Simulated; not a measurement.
Smallest direct gap on the k points sampled of 2H-SiC at several levels of theory

No measured value is used here.

```
level (code)            value (eV)  cell (Å³/atom)
----------------------  ----------  --------------
LDA                  3.87           10.34
BLYP           (withheld)           10.34
PBE                  3.96           10.34
revPBE               3.95           10.62
PBE-D3(BJ)     (withheld)           10.28
PBEsol-D3(BJ)  (withheld)           10.16
rVV10          (withheld)           10.61
r²SCAN               4.46           10.34
r²SCAN-D4            4.49           10.27
r²SCAN+rVV10         4.45           10.31
G0W0@PBE             5.18           10.34
G0W0@PBEsol          5.17           10.34
```

**Question.** What belongs in the gaps?

**Answer.** 
- BLYP, value (eV): 4.22
- PBE-D3(BJ), value (eV): 3.99
- PBEsol-D3(BJ), value (eV): 3.89
- rVV10, value (eV): 4.06

At these levels the smallest gap is indirect and lower: LDA 2.14, BLYP 2.60, PBE 2.25, revPBE 2.36, PBE-D3(BJ) 2.27, PBEsol-D3(BJ) 2.09, rVV10 2.49, r²SCAN 2.62, r²SCAN-D4 2.64, r²SCAN+rVV10 2.60, G0W0@PBE 3.30, G0W0@PBEsol 3.31 eV. Computed values are for a static lattice.  G0W0@PBE, G0W0@PBEsol: the correction to the complete basis was taken at k points off the band edges. Values are at the measured cell; revPBE at the level's own relaxed cell; PBE-D3(BJ) at the level's own equilibrium cell; PBEsol-D3(BJ) at the level's own equilibrium cell; rVV10 at the level's own equilibrium cell; r²SCAN-D4 at the level's own equilibrium cell; r²SCAN+rVV10 at the level's own relaxed cell. Cutoffs differ between the levels. The program's density-functional and Hartree–Fock values are scalar-relativistic unless marked +SOC, with PAW data made under PBE.
